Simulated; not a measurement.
## Relative stability

The two ends of one reaction step of C2H4ClF, closed shell (PBE0-D4/def2-TZVP).

A:

| atom | x (Å) | y (Å) | z (Å) |
| --- | --- | --- | --- |
| Cl1 | -1.8987 | -0.2526 | 0.8225 |
| C2 | -0.5889 | -0.0572 | -0.3714 |
| F3 | -0.5540 | -1.1694 | -1.1582 |
| H4 | -0.8818 | 0.7859 | -0.9987 |
| C5 | 0.7347 | 0.1374 | 0.3049 |
| H6 | 1.5124 | 0.2406 | -0.4551 |
| H7 | 0.7149 | 1.0371 | 0.9196 |
| H8 | 0.9614 | -0.7220 | 0.9365 |

B:

```
atom    x (Å)    y (Å)    z (Å)
 Cl1  -1.3874  -1.1252   2.2484
  C2  -0.1354   0.3227  -0.9760
  F3  -0.3285  -0.6761  -1.8337
  H4  -0.8840   1.1011  -1.0778
  C5   0.8636   0.3266  -0.1124
  H6   1.5827  -0.4820  -0.0751
  H7   0.9829   1.1709   0.5527
  H8  -0.6938  -0.6380   1.2741
```

Basis: def2-TZVPP; cores frozen in the correlated methods. B3LYP uses VWN-RPA correlation.

(1) Which structure is lower at CCSD(T), and by how much? (Judge from chemistry; the value comes from the calculation.)

T1 diagnostic: at most 0.011.

## Answers

(1) Computed: A, by 19.35 kcal/mol (electronic energy, against the other). By their contacts, A is C₂H₄ClF (CC(F)Cl) and B is a complex of C₂H₃F (C=CF) + HCl.

All methods give the same order:

| method | E(B) − E(A) (kcal/mol) |
| --- | --- |
| SPW92 | 25.37 |
| PBE-D4 | 20.14 |
| BLYP-D4 | 15.82 |
| r2SCAN-D4 | 21.49 |
| B97M-V | 20.12 |
| PBE0-D4 | 22.56 |
| B3LYP-D4 | 18.17 |
| r2SCAN0-D4 | 23.12 |
| BHLYP-D4 | 20.76 |
| CAM-B3LYP-D4 | 20.17 |
| wB97X-V | 23.05 |
| wB97M-V | 20.95 |
| B2PLYP | 18.89 |
| PBE-QIDH | 23.75 |
| RPA on PBE | 19.31 |
| HF | 18.53 |
| MP2 | 21.12 |
| CCSD | 19.53 |
| CCSD(T) | 19.35 |

For scale, one of the runs: CCSD(T)/def2-TZVPP, 191 basis functions, launched by `dft run in.yaml --threads 2 --pin off --events-out ev --progress --plain --max-ram 4352MiB`. Hardware: 2 CPU threads of an Arm Neoverse V1, shared host. Wall time 81 s; peak host memory 2.2 GiB.
